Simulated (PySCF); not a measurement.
**Highest orbital energy against ionisation energy along the noble gases**

Calculated with PySCF 2.14, no spin-orbit coupling. Each cell gives −ε(HOMO) / ΔSCF in eV; NIST values include spin-orbit coupling, (s) semi-empirical, (t) theoretical.

```
                               species              UHF              LDA              PBE             PBE0           r2SCAN  NIST (lowest levels)
    He (aug-cc-pVTZ, non-relativistic)  24.976 / 23.463  15.518 / 24.308  15.757 / 24.472  18.217 / 24.456  16.534 / 24.629                24.587
    Ne (aug-cc-pVTZ, non-relativistic)  23.163 / 19.693  13.575 / 22.212  13.359 / 21.679  16.012 / 21.473  14.005 / 21.511                21.565
Ar (aug-cc-pV(T+d)Z, non-relativistic)  16.092 / 14.563  10.418 / 15.999  10.295 / 15.714  11.989 / 15.725  10.743 / 15.773                15.760
Kr (aug-cc-pVTZ-PP with ECP10MDF, ECP)  14.244 / 13.053   9.371 / 14.295   9.231 / 13.999  10.725 / 14.051   9.648 / 14.133                14.000
Xe (aug-cc-pVTZ-PP with ECP28MDF, ECP)  12.418 / 11.465   8.363 / 12.611   8.223 / 12.328   9.513 / 12.394   8.580 / 12.428                12.130
Rn (aug-cc-pVTZ-PP with ECP60MDF, ECP)  11.632 / 10.769   7.903 / 11.924   7.737 / 11.622   8.942 / 11.679   8.070 / 11.680                10.748
```

Question: How far is −ε(HOMO) from ΔSCF on average for each method, and why?

Answer: UHF 1.59 eV; LDA -6.03 eV; PBE -5.87 eV; PBE0 -4.06 eV; r2SCAN -5.43 eV. Hartree-Fock orbital energies lack relaxation and so exceed the ΔSCF value; semilocal functionals have convex E(N) from self-interaction, so their HOMO lies far too high; exact exchange moves hybrids part of the way back.
